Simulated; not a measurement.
The structure below was handed to an optimiser as a first guess. [AlCl3]+ (intended: bonds Al1–Cl2, Al1–Cl3, Al1–Cl4), all coordinates scaled by 0.88.

```xyz
4

Al     0.0000     0.0000     0.0000
Cl    -1.5181    -0.9291    -0.1655
Cl     0.1019     1.6667    -0.6379
Cl     1.4162    -0.7376     0.8034
```
Charge +1, spin multiplicity 2.

Q: Does this structure survive relaxation with B3LYP (VWN5)/def2-TZVP, unrestricted, and what comes out?

A: After 5 energy evaluations the energy has fallen by 352.9 kJ/mol and the intended bonds are there. The end point (D3h): probably a shallow saddle point (18i cm⁻¹, 18i cm⁻¹; another run reaches a lower structure with the same bonds).

Final geometry:
Bonds (Å): Al1–Cl2 2.084, Al1–Cl3 2.084, Al1–Cl4 2.084; angles (°): Cl2–Al1–Cl3 120.0, Cl2–Al1–Cl4 120.0, Cl3–Al1–Cl4 120.0.

Another start of this set ends 9.39 kJ/mol lower at this level (same bonds; that end against this one: Al–Cl 2.02/2.13 against 2.08 Å; sorted bond angles differing by up to 36°, perhaps another electronic state; C2v). At the end point <S²> = 0.75. Bonds are judged by distance (1.2 times the sum of covalent radii, 1.32 for bridging hydrogen, 1.5 where pieces are held stiffly; atoms across a flat four-ring of two O, N, S or halogen bridges, and doubly bridged s-block atoms, are not joined).

The first relaxation and Hessian took roughly 4 core-minutes.
